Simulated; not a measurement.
A geometry relaxed with B3LYP-D3(BJ)/def2-TZVP, charge 0, multiplicity 1:

```xyz
10

C      0.4667    -1.0424     0.0005
C      1.1354     0.1120     0.0523
C     -0.1121     0.9718     0.0138
C     -0.8981    -0.3852    -0.0470
H      0.7716    -2.0811    -0.0061
H      2.1873     0.3627     0.1035
H     -0.2262     1.6071    -0.8673
H     -0.3044     1.5730     0.9052
H     -1.5492    -0.5760     0.8089
H     -1.4710    -0.5419    -0.9636
```

Write the SMILES and the bond lengths and angles.

`C1=CCC1`
Bond lengths (Å): C1–C2 1.335, C1–C4 1.516, C1–H5 1.083, C2–C3 1.516, C2–H6 1.083, C3–C4 1.569, C3–H7 1.092, C3–H8 1.092, C4–H9 1.092, C4–H10 1.092. Bond angles (°): C2–C1–C4 94.4, C2–C1–H5 133.5, C4–C1–H5 132.0, C1–C2–C3 94.4, C1–C2–H6 133.5, C3–C2–H6 132.0, C2–C3–C4 85.6, C2–C3–H7 115.9, C2–C3–H8 115.9, C4–C3–H7 114.8, C4–C3–H8 114.8, H7–C3–H8 108.7, C1–C4–C3 85.6, C1–C4–H9 115.9, C1–C4–H10 115.9, C3–C4–H9 114.8, C3–C4–H10 114.8, H9–C4–H10 108.7.
